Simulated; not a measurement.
**Spinel ZnGa2O4: bulk modulus by level of theory**

No measured value is used here.

```
level (code)            value (GPa)  cell (Å³/atom)
----------------------  -----------  --------------
LDA                    205           10.02
BLYP                   156           11.09
PBE             (withheld)           10.77
PBEsol          (withheld)           10.36
revPBE                 159           10.99
RPBE                   155           11.08
PBE-D3(BJ)      (withheld)           10.57
PBE-D4          (withheld)           10.50
PBEsol-D3(BJ)          195           10.20
r²SCAN                 198           10.31
r²SCAN-D4              202           10.23
r²SCAN+rVV10           202           10.24
```

Problem. What belongs in the gaps?

Solution. 
- PBE, value (GPa): 169
- PBEsol, value (GPa): 187
- PBE-D3(BJ), value (GPa): 177
- PBE-D4, value (GPa): 179

Each level is taken at its own relaxed cell. Cutoffs differ between the levels. The program's density-functional and Hartree–Fock values are scalar-relativistic unless marked +SOC, with PAW data made under PBE.
